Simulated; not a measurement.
# C2H5FN2: single point from an input written key by key

The task is a single point from an input written key by key, for C2H5FN2. SMILES: FC1NCN1.

All numbers are computed with an electronic-structure code through its Python package. Level of theory: MP2/def2-SVP.

**1. The system**

Bond lengths: F1–C2 1.339 Å, C2–N3 1.478 Å, N3–C4 1.481 Å, C2–N5 1.445 Å, C4–N5 1.466 Å, C2–H6 1.104 Å, N3–H7 0.954 Å, C4–H8 1.122 Å, C4–H9 1.072 Å, N5–H10 1.001 Å. Angles (14 of 18 angles, heavy atoms first): F1–C2–N3 113.6°, F1–C2–N5 110.7°, N3–C2–N5 85.9°, C2–N3–C4 85.1°, N3–C4–N5 85.0°, C2–N5–C4 86.8°, F1–C2–H6 112.9°, N3–C2–H6 115.3°, N5–C2–H6 115.8°, C2–N3–H7 109.1°, C4–N3–H7 116.4°, N3–C4–H8 110.5°, N3–C4–H9 120.8°, N5–C4–H8 113.2°.

No structure file is read: the coordinates are typed or built in the script.

**2. The script**

run_deck.py reads:

```python
# -*- coding: utf-8 -*-
"""Run C2H5FN2 from an input written out key by key."""

import dft as az
import numpy as np

DECK = """
crystal:
  periodic: [false, false, false]
  atoms:
    - { symbol: F, position_ang: [0.305, -0.9249, -1.8775] }
    - { symbol: C, position_ang: [0.6284, -0.2231, -0.7835] }
    - { symbol: "N", position_ang: [-0.3501, 0.8323, -0.4484] }
    - { symbol: C, position_ang: [-0.0939, 0.4446, 0.9578] }
    - { symbol: "N", position_ang: [0.1597, -0.8909, 0.4087] }
    - { symbol: H, position_ang: [1.686, 0.0933, -0.7726] }
    - { symbol: H, position_ang: [-1.2017, 0.5942, -0.8059] }
    - { symbol: H, position_ang: [-1.0386, 0.503, 1.5599] }
    - { symbol: H, position_ang: [0.6553, 0.9458, 1.5372] }
    - { symbol: H, position_ang: [-0.667, -1.4254, 0.2273] }
basis:
  gaussian: { orbitals: def2-SVP }
correlation:
  method: mp2
output:
  forces: true
"""


def main():
    session = az.Session.from_yaml(DECK)
    summary = session.plan(threads=1).execute().report

    for key in ("converged", "free_energy_ev", "reference_energy_ev", "n_frozen", "n_occupied", "n_virtual"):
        print(f"{key:22s} {summary[key]}")
    symbols = ["F", "C", "N", "C", "N", "H", "H", "H", "H", "H"]
    print("correlation energy", round(summary["free_energy_ev"] - summary["reference_energy_ev"], 5), "eV")
    cluster = summary["correlation"].get("coupled_cluster")
    if cluster:
        print("cycles", cluster["cycles"], " T1 diagnostic", round(cluster["t1_diagnostic"], 4), " largest double", round(cluster["largest_double"], 4))
    field = summary["mean_field"]
    print("<S^2> =", round(abs(field["state"]["spin_squared"]), 4), " all-electron relativity setting:", field["relativity"])
    print("passes:", field["passes"])
    if "symmetry" in field:
        print("occupied orbitals by irrep:", field["symmetry"]["occupied"])

    print("forces (eV/A)")
    for symbol, f in zip(symbols, summary["forces_ev_ang"]):
        print(f"  {symbol:2s} {f[0]:9.4f} {f[1]:9.4f} {f[2]:9.4f}")
    charges = summary["charge_distribution"]
    dipole = np.array(charges["dipole_moment_e_ang"]) * 4.803205
    print("dipole (D): {:.3f} {:.3f} {:.3f}, length {:.3f}".format(*dipole, np.linalg.norm(dipole)))
    print("atom  Mulliken   Lowdin")
    for symbol, m, l in zip(symbols, charges["mulliken_charges_e"], charges["lowdin_charges_e"]):
        print(f"{symbol:4s} {m:9.3f} {l:8.3f}")


if __name__ == "__main__":
    main()
```

**3. Launch**

Started as:

```bash
> python run_deck.py
```

The log of the run:

```text
converged              True
free_energy_ev         -7821.772534603478
reference_energy_ev    -7800.477616637587
n_frozen               5
n_occupied             [15, 15]
n_virtual              [75, 75]
correlation energy -21.29492 eV
<S^2> = 0.0  all-electron relativity setting: none
passes: {'evaluations': 12, 'products': 38}
occupied orbitals by irrep: [{'A': 20}, {'A': 20}]
forces (eV/A)
  F     0.4226   -0.1106   -1.0138
  C    -3.2892   -0.1951    0.8942
  N     5.5402    5.3138   -0.1934
  C    -5.0148   -1.6390   -1.4146
  N     4.5317   -2.4221    3.1163
  H    -0.2004   -0.0735   -0.0603
  H    -3.2077   -1.1475   -0.7419
  H     0.6426   -0.0814   -0.1327
  H     1.2722    0.3252   -0.2221
  H    -0.6974    0.0302   -0.2319
dipole (D): -0.959 0.172 0.999, length 1.395
atom  Mulliken   Lowdin
F       -0.247    0.067
C        0.423   -0.070
N       -0.346    0.033
C        0.155    0.042
N       -0.357    0.019
H        0.054   -0.011
H        0.095   -0.053
H        0.046   -0.005
H        0.060   -0.010
H        0.118   -0.013
```

Run time: 3.7 s. Hardware: 1 thread of Arm Neoverse V1, shared host; peak memory 0.25 GiB.

Lines on the test bed's own set-up are left out of the output.

A comment line of the script is reworded here; the code is as run.

**4. What the engine kept of the run**

From the engine's report, whether the script printed it or not:

```csv
item,value
SCF cycles in all,16
orbitals (without the frozen core),90
total energy (eV),-7821.77253
```

**5. The command-line twin**

The engine's input of that run, saved to a file, gives the whole log.

input.yaml reads:

```yaml
crystal:
  periodic: [false, false, false]
  atoms:
    - { symbol: F, position_ang: [0.305, -0.9249, -1.8775] }
    - { symbol: C, position_ang: [0.6284, -0.2231, -0.7835] }
    - { symbol: "N", position_ang: [-0.3501, 0.8323, -0.4484] }
    - { symbol: C, position_ang: [-0.0939, 0.4446, 0.9578] }
    - { symbol: "N", position_ang: [0.1597, -0.8909, 0.4087] }
    - { symbol: H, position_ang: [1.686, 0.0933, -0.7726] }
    - { symbol: H, position_ang: [-1.2017, 0.5942, -0.8059] }
    - { symbol: H, position_ang: [-1.0386, 0.503, 1.5599] }
    - { symbol: H, position_ang: [0.6553, 0.9458, 1.5372] }
    - { symbol: H, position_ang: [-0.667, -1.4254, 0.2273] }
basis:
  gaussian: { orbitals: def2-SVP }
correlation:
  method: mp2
output:
  forces: true
```

Started as:

```bash
> dft run input.yaml --threads 1 --pin off --max-ram 4096MiB --backend cpu --events-out ev --progress --plain --runs-dir out
```

The log of the run, cut to the lines that bear on the results:

```text
Warning: RAYON_NUM_THREADS=1 ignored (pool sized by the plan → 1); use --threads N
[...]
Functional definition: HF
[...]
966 factors; integrals over basis functions are off by at most 1.5e-3 eV
[...]
mean field -7800.47761664 eV, -286.6622650578 hartree, gradient 1.6e-6 eV, S^2 0.000000; 0 other end points of the search recorded, 0 dependent functions left out
5 core orbitals not correlated: weight in the atoms' cores, before any rotation towards them, 1.000 or more for the frozen orbitals, at most 0.000 for the correlated occupied ones
reference -7800.47761664 eV, -286.6622650578 hartree; 15, 15 occupied and 75, 75 virtual orbitals, 966 factors
second order -21.29491797 eV of doubles, -0.00000000 eV of singles
[...]
Total energy: -7821.77253460 eV, -287.4448388588 hartree
Atom 0 at     0.305000    -0.924900    -1.877500 Å, force     0.422631    -0.110577    -1.013783 eV/Å
Atom 1 at     0.628400    -0.223100    -0.783500 Å, force    -3.289215    -0.195141     0.894231 eV/Å
Atom 2 at    -0.350100     0.832300    -0.448400 Å, force     5.540170     5.313799    -0.193399 eV/Å
Atom 3 at    -0.093900     0.444600     0.957800 Å, force    -5.014804    -1.638989    -1.414559 eV/Å
Atom 4 at     0.159700    -0.890900     0.408700 Å, force     4.531749    -2.422129     3.116280 eV/Å
Atom 5 at     1.686000     0.093300    -0.772600 Å, force    -0.200350    -0.073456    -0.060256 eV/Å
Atom 6 at    -1.201700     0.594200    -0.805900 Å, force    -3.207656    -1.147475    -0.741868 eV/Å
Atom 7 at    -1.038600     0.503000     1.559900 Å, force     0.642636    -0.081449    -0.132684 eV/Å
Atom 8 at     0.655300     0.945800     1.537200 Å, force     1.272239     0.325224    -0.222072 eV/Å
Atom 9 at    -0.667000    -1.425400     0.227300 Å, force    -0.697400     0.030194    -0.231891 eV/Å
Dipole moment:    -0.199718     0.035910     0.207882 e Å
```

It took 3.5 s on 1 thread of Arm Neoverse V1, shared host; peak memory 0.19 GiB.

Script and command line differ by 0.000 meV in the energy.

**6. Results**

| quantity | value |
| --- | --- |
| total energy | -7821.7725 eV |
| largest force | 7.679 eV/Å |
| dipole moment | 1.40 D |

Forces reach 7.68 eV/Å, so the atoms aren't at rest. Reading the output:
- The geometry is a force-field or estimated start, not a minimum of this method, and the basis set is short of its limit.
- The Löwdin charges here are taken after orthogonalising the functions within each atom; they differ from plain Löwdin charges, and their signs can be unphysical.
